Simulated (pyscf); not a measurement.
Structures and frequencies: ωB97X-D3(BJ)/def2-SVP in PySCF.

Question: HO–SiH₂–NH–Ti(Cl)(Cl)–Cl (SMILES O[SiH2][NH][Ti]([Cl])([Cl])[Cl]) + H₂ (SMILES [H][H]) → H₂N–SiH₂–OH (SMILES N[SiH2]O) + Cl–TiH(Cl)–Cl (SMILES [Cl][TiH]([Cl])[Cl])
Surface: singlet. Broken: N–Ti, H–H. Formed: H–N, H–Ti. Give ΔE‡ and ΔE from PBE0-D3(BJ)/def2-TZVP, relative to the separated reactants.

Answer: ΔE‡ = 26.9 kcal/mol, ΔE = +25.2 kcal/mol. ωB97M-D3(BJ)/def2-TZVP gives 30.1 kcal/mol and +21.9 kcal/mol. Zero-point energy shifts the barrier by +2.9 kcal/mol. It is a four-centre exchange, with an imaginary mode of 1376i cm⁻¹. On the reactant side the descent ends in a loose complex of the two reactants (not fully relaxed), 1.1 kcal/mol under the separated species and 31.1 kcal/mol under the saddle at ωB97X-D3(BJ)/def2-TZVP. On the product side the descent ends in an adduct with a N–Ti, O–Ti, Si–Ti contact, 28.3 kcal/mol under the separated species and 28.8 kcal/mol under the saddle at ωB97X-D3(BJ)/def2-TZVP. What is counted as broken (N–Ti) persists as a longer contact in the product adduct; parting that adduct is a step of its own. At the saddle there is also a short H–Ti contact that neither side keeps. HO–SiH₂–NH–Ti(Cl)(Cl)–Cl is closed into a ring by a dative O–Ti contact, which also holds Si close to Ti. This is the saddle that the search found; another between the same sides may lie lower.
